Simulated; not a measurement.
For TaNO (P2₁/c, No. 14), PBEsol (plane waves, PAW) gives:

```
Quantity                             Result
-----------------------------  ------------
cohesive energy                7.97 eV/atom
band gap at the measured cell       1.88 eV
```

Q: What does r²SCAN (PAW) give for the same quantities?

A: 
- cohesive energy: 7.37 eV/atom (drops by 0.60 eV/atom)
- band gap at the measured cell: 2.31 eV (increases by 0.43 eV)

Changes are worked out from the printed values.

Unless a cell is named, each level is at its own relaxed cell (PBEsol 10.57, r²SCAN 10.66 Å³/atom).

Levels without +SOC leave out spin–orbit coupling, which shifts energies and cells of such heavy elements.

Levels without +SOC have no spin–orbit coupling; where heavier elements are present it shifts gaps, mostly down, and can invert bands. Density-functional gaps are differences of (generalised) Kohn–Sham levels.

The program's density-functional and Hartree–Fock values are scalar-relativistic unless marked +SOC, with PAW data made under PBE.
